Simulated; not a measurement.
Results of revPBE (PAW) for 1T (CdI2-type) HfSe₂.

Settings: plane-wave cutoff 520 eV, 12×12×6 k mesh (along the axes of the cell as run), Fermi–Dirac smearing 0.01 eV, scalar-relativistic PAW data made under PBE.

The cell is scaled about its equilibrium volume:

Shape and atoms are relaxed at each volume.

```csv
V (Å³/atom),P (GPa),smallest gap on the k mesh (eV),c (Å),a (Å)
35.765,0.03,0.724,8.570,3.802
36.510,0.02,0.727,8.746,3.803
37.255,0.00,0.731,8.921,3.803
38.000,0.00,0.733,9.098,3.804
38.745,-0.01,0.735,9.275,3.804
```

Note: for a layered or molecular solid the relaxed cell lies over 5 % above the published volume, where the minimum can be shallow; the cell comes from a level without a dispersion term, which matters for the spacing of layers, chains or molecules.

Spin–orbit coupling is not included.

The program is an electronic-structure code.
